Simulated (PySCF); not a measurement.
Compound: C₅H₈S.
Geometry (GFN2-xTB, Å), atoms numbered from 1 in this order:
```xyz
14
C5H8S angstrom
C      1.5038    0.4887    0.6766
C      0.7884   -0.8550    0.6301
C     -0.4825   -0.7994   -0.2228
C     -1.5154    0.1127    0.3883
C     -1.9016    1.2317   -0.1380
S     -2.3620    2.5646   -0.8055
H      1.7940    0.8003   -0.3244
H      2.3994    0.4223    1.2895
H      0.8536    1.2528    1.0963
H      0.5298   -1.1679    1.6443
H      1.4574   -1.6085    0.2083
H     -0.2365   -0.4480   -1.2258
H     -0.9098   -1.8026   -0.3030
H     -1.9193   -0.1922    1.3438
```

Computed with TDDFT CAM-B3LYP/def2-SVPD, vertical, gas phase, core orbitals frozen in the response in PySCF 2.14.0, density-fitted response routines.

Transition dipole moments from the ground state, in atomic units and in the frame of the coordinates above (overall signs are arbitrary), for the states with f of 0.002 or more among the lowest 8:

```tsv
state	E (eV)	μx	μy	μz
S2	5.535	0.137	-0.236	0.103
S3	5.830	0.160	0.164	0.149
S5	6.641	0.385	-1.179	0.392
S6	6.653	-0.818	1.208	-0.662
S8	7.012	-0.363	0.203	-0.151
```

Question: Work out the oscillator strengths.

Answer: f = (2/3) ΔE |μ|² with ΔE in hartree (27.2114 eV).

```csv
state,|μ|² (au),|μ| (D),f
S2,0.085,0.74,0.012
S3,0.075,0.69,0.011
S5,1.691,3.31,0.275
S6,2.566,4.07,0.418
S8,0.196,1.13,0.034
```

Question: Which bond between heavy atoms lies closest to the direction of the S6 transition dipole?

Answer: C5–S6 and C4–C5, at 14° from it; next C2–C3 at 47°.

Question: What angle do the transition dipoles of S3 and S6 make?

Answer: |cos θ| = |μa·μb| / (|μa| |μb|) = 0.07, so θ ≈ 86° (taken between 0 and 90°, since the signs are arbitrary).

Question: How is the summed strength of these states shared among x, y and z?

Answer: (2/3) Σ ΔE μα² gives 0.162 for x, 0.482 for y and 0.105 for z, 0.749 in all.

Question: What peak molar absorption coefficient would the strongest computed level give as a lone Gaussian band 0.3 eV wide at half height?

Answer: ε(max) = 2.175×10⁸ f / FWHM, with the width in cm⁻¹. S6: 2.175×10⁸ × 0.4182 / 2420 ≈ 38000 L mol⁻¹ cm⁻¹.

One conformer stands for the species.

The TDDFT CAM-B3LYP/def2-SVPD run behind this (14 atoms in its input) took 27 s on one thread (processor not recorded).
